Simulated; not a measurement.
Input for the program: U-wB97X-V/cc-pVTZ on H2O (SMILES O), a point of a bond scan (R = 0.866 Å).

Input:
```yaml
crystal:
  periodic: [false, false, false]
  atoms:
    - {symbol: O, position_ang: [-0.00055017, 0.11688585, 0.00000000]}
    - {symbol: H, position_ang: [-0.68658080, -0.41234121, 0.00000000]}
    - {symbol: H, position_ang: [0.69043198, -0.40585977, 0.00000000]}
basis:
  gaussian:
    orbitals: cc-pVTZ
hamiltonian:
  xc: {name: wB97X-V}
magnetization: {spin_polarized: true, initial_magnetization: 0}
```

Output:

```
WARN dft: RAYON_NUM_THREADS=2 ignored (pool sized by the plan → 2); use --threads N
Functional definition: wB97X-V
integrals: 0.01 GiB planned
287 factors; their error is unknown
integrals: 0.04 GiB planned
69 factors; integrals over basis functions are off by at most 9.3e-6 eV
mean field: 0.16 GiB planned
mean field evaluation 1: about -2076.0286 eV, gradient 3.3e1 eV
mean field evaluation 2: about -2076.5102 eV, gradient 3.1e1 eV
mean field evaluation 4: about -2079.1302 eV, gradient 1.4e-1 eV
mean field evaluation 8: about -2079.1274 eV, gradient 1.2e-2 eV
mean field -2079.12743785 eV, -76.4065240579 hartree, gradient 1.8e-5 eV, S^2 0.000000; 0 other end points of the search recorded, 0 dependent functions left out
reference -2079.12743704 eV, -76.4065240282 hartree; 5, 5 occupied and 53, 53 virtual orbitals, 287 factors
Total energy: -2079.12743704 eV, -76.4065240282 hartree
```

Self-consistency was reached.

Cost: roughly 1.8 core-seconds.
